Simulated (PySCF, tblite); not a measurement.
Isomers of C2H5OP. Level: GFN2-xTB in tblite, geometry and Hessian alike; calculated harmonic values, unscaled, isolated species. This tight-binding method is rough: wavenumbers can miss measured ones by several per cent, in bad cases by 10 to 20. Modes of hydrogen on phosphorus can be 10 to 20 % off. One conformer each.

Electronic energies: PBE0/pcSseg-1 single points on the GFN2-xTB geometries (PySCF, gas phase).

```csv
SMILES,"electronic energy, lowest = 0 (kJ/mol)"
[H]/P=C\OC,36.8
O=[PH]1CC1,0.0
C=PCO,37.0
```

**Question.** How do GFN2-xTB zero-point energies change the relative energies?

**Answer.** 
| SMILES | ZPE (kJ/mol) | of it from modes above 1550 cm⁻¹ | electronic (kJ/mol) | with ZPE, lowest = 0 (kJ/mol) | lowest mode (cm⁻¹) | rings |
| --- | --- | --- | --- | --- | --- | --- |
| O=[PH]1CC1 | 172.4 | 87.8 | 0.0 | 0.0 | 269 | 1 |
| [H]/P=C\OC | 171.9 | 84.8 | 36.8 | 36.2 | 198 | 0 |
| C=PCO | 173.2 | 92.9 | 37.0 | 37.8 | 87 | 0 |

The zero-point energies span 1.3 kJ/mol, from `[H]/P=C\OC` to `C=PCO`. The order is unchanged.

**Question.** And how do the electronic energies of GFN2-xTB itself compare?

**Answer.** `O=[PH]1CC1` 0.0; `[H]/P=C\OC` 88.5; `C=PCO` 127.7 kJ/mol, lowest = 0. Against the energies above, taken from the same isomer `O=[PH]1CC1`, the largest difference is 90.7 kJ/mol.

**Question.** What do entropy and thermal enthalpy add at 298.15 K and 1 bar (rigid rotor, harmonic oscillator, one conformer each)?

**Answer.** 
```tsv
SMILES	point group	symmetry number	S (J/(mol K))	H − H(0) (kJ/mol)	ZPE + H − H(0) − TS (kJ/mol)
O=[PH]1CC1	Cs	1	287.2	14.49	101.3
[H]/P=C\OC	Cs	1	299.4	15.88	98.5
C=PCO	C1	1	306.9	16.68	98.4
```

Wall times with 9 atoms in the input: PBE0/pcSseg-1 NMR shielding in PySCF (3 runs), 5.8 to 6.7 s each. They ran on one thread of Arm Neoverse V1 or Arm Neoverse V2. Each time covers all that its run computed. The hosts were shared with other jobs.
